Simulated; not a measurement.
A set of cells, compared by their lattice constants.

Cell A: a sheet of composition Ge2S2, 4 atoms, rectangular cell of 3.68 × 4.29 Å (15.8 Å²), symmetry Pmn2₁, 2.6 Å thick under 16 Å of vacuum, in-plane vectors relaxed; planes from bottom to top: GeS × 2; a model cell; spin state with PBE: run without spin, k-point mesh 10×8×1.
```xyz
4
Lattice="3.6827 0.0000 0.0000 0.0000 4.2915 0.0000 0.0000 0.0000 18.6782" Properties=species:S:1:pos:R:3 pbc="T T T"
Ge     2.7620     3.7726    10.6186
Ge     0.9207     1.6268     8.0597
S      0.9207     2.1265    10.4156
S      2.7620    -0.0192     8.2626
```

Cell B: a sheet of composition Sn2S2, 4 atoms, rectangular cell of 4.04 × 4.39 Å (17.8 Å²), symmetry Pmn2₁, 2.9 Å thick under 16 Å of vacuum, in-plane vectors relaxed; planes from bottom to top: SnS × 2; a model cell; spin state with PBE: run without spin, k-point mesh 10×8×1.
```
CELL_PARAMETERS angstrom
      4.04349     0.00000     0.00000
      0.00000     4.39212     0.00000
      0.00000     0.00000    18.86690
ATOMIC_POSITIONS crystal
  Sn 0.75000 0.88761 0.57815
  Sn 0.25000 0.38761 0.42185
  S  0.25000 0.48699 0.55745
  S  0.75000 0.98699 0.44255
```

Computed with an electronic-structure code (plane waves, PAW), the program's default PAW set. Each column's cells are at rest at that level. Cells are local rest points, mostly with their start's symmetry. The meshes named are those of the closing points. Distinct lengths of the conventional cell; for sheets those of the run's cell.

Values (Å):

```tsv
system	PBE+D3(BJ)
A	3.683, 4.291 (in plane)
B	4.043, 4.392 (in plane)
```

With PBE+D3(BJ) the first length of B exceeds that of A by 0.36 Å.

The program is a code for electronic structure.
